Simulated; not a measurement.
Reaction: C2H5F (fluoroethane, SMILES C(F)C) → CH3 (SMILES [CH3], doublet) + CH2F (SMILES [CH2]F, doublet) (the C-C bond breaks)
Each species at its own B3LYP-D3(BJ)/def2-TZVP minimum.

Quantity: bond dissociation energy (electronic), in kcal/mol. UHF or UKS for unpaired electrons; spin-orbit terms are left out. CBS(X,Y): correlation extrapolated as X^-3, Hartree-Fock from the larger set (Q,5: extrapolated as (X+1)exp(-9√X)). A bracket is a step between two methods taken in the basis named. The functionals are non-relativistic, so their misses hold any scalar relativity. Double hybrids freeze cores in their MP2 part. '+ core + X2C': CCSD(T) terms for core correlation (cc-pwCVTZ) and scalar relativity (cc-pVTZ-DK).

CCSD(T)/CBS(cc-pVQZ,cc-pV5Z) + [CCSDT(Q) - CCSD(T)]/cc-pVDZ + core + X2C gives 99.5 kcal/mol.

Question: What does PBE/def2-TZVPD give here, and how do the other levels compare?

Answer: PBE gives 96.9 kcal/mol, 2.6 kcal/mol below it. Differences of the others: r2SCAN/def2-TZVPD -8.5; wB97M-V/def2-TZVPD 0.2; B2PLYP/def2-TZVPD -4.0; CCSD(T)/CBS(cc-pVQZ,cc-pV5Z) + core + X2C 0.1 kcal/mol. Nearer than PBE: wB97M-V/def2-TZVPD, CCSD(T)/CBS(cc-pVQZ,cc-pV5Z) + core + X2C.
